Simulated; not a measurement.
Breaking the C1–H2 bond in CH (multiplicity 2 held). Energies count from the point at 1.124 Å.


| level | energy at R = 4.494 Å (kcal/mol) | minus FCI/cc-pVDZ | cost |
|---|---|---|---|
| RO-HF/cc-pVDZ | 193.04 | 117.48 | - |
| U-HF/cc-pVDZ | 56.43 | -19.13 | - |
| RO-MP2/cc-pVDZ | 101.83 | 26.27 | - |
| U-MP2/cc-pVDZ | 69.53 | -6.03 | - |
| RO-SCS-MP2/cc-pVDZ | 83.97 | 8.41 | - |
| U-SCS-MP2/cc-pVDZ | 70.98 | -4.58 | - |
| U-CCSD/cc-pVDZ | 74.60 | -0.96 | - |
| U-CCSD(T)/cc-pVDZ | 75.20 | -0.36 | ×1 |
| CASSCF(5,5)/cc-pVDZ | 69.02 | -6.54 | - |
| SC-NEVPT2 on CASSCF(5,5)/cc-pVDZ | 73.35 | -2.21 | - |
| FIC-NEVPT4(SD) on CASSCF(5,5)/cc-pVDZ | 74.55 | -1.01 | - |
| FIC-MRCISD on CASSCF(5,5)/cc-pVDZ | 74.76 | -0.80 | - |
| FIC-MRCISD+Q on CASSCF(5,5)/cc-pVDZ | 74.95 | -0.60 | - |
| FCI/cc-pVDZ | 75.56 | 0.00 | ×2 |

 Full CI is exact for the correlated electrons in its own basis alone.

The rows run from 56.43 (U-HF/cc-pVDZ) to 193.04 kcal/mol (RO-HF/cc-pVDZ). In cc-pVDZ the value moves U-HF 56.43, U-MP2 69.53, U-CCSD 74.60, U-CCSD(T) 75.20, a shift of 18.77 from U-HF to U-CCSD(T).

Restricted levels (R-, RO-) in cc, def2 and unpolarised 6-31G sets keep to the state of the molecule at rest. Unrestricted levels (U-) break spin symmetry where that is lower. Active spaces are followed from rest. Full CI gives the lowest state of the spin. Levels need not reach the same state.

Correlated levels freeze the cores.

Doubts at one or more of the structures used: a restricted determinant that unrestricted orbitals would lower (RO-HF/cc-pVDZ, RO-MP2/cc-pVDZ, RO-SCS-MP2/cc-pVDZ); a spin-contaminated determinant (U-HF/cc-pVDZ, U-MP2/cc-pVDZ, U-SCS-MP2/cc-pVDZ, U-CCSD/cc-pVDZ, U-CCSD(T)/cc-pVDZ); T1 above 0.05 (U-CCSD/cc-pVDZ, U-CCSD(T)/cc-pVDZ).

The values were computed with Gaussian orbitals.

Costs are rough ratios of core time to U-CCSD(T)/cc-pVDZ (about 1.2 s over the structures, on one shared machine); a dash marks a level with no comparable run of its own.
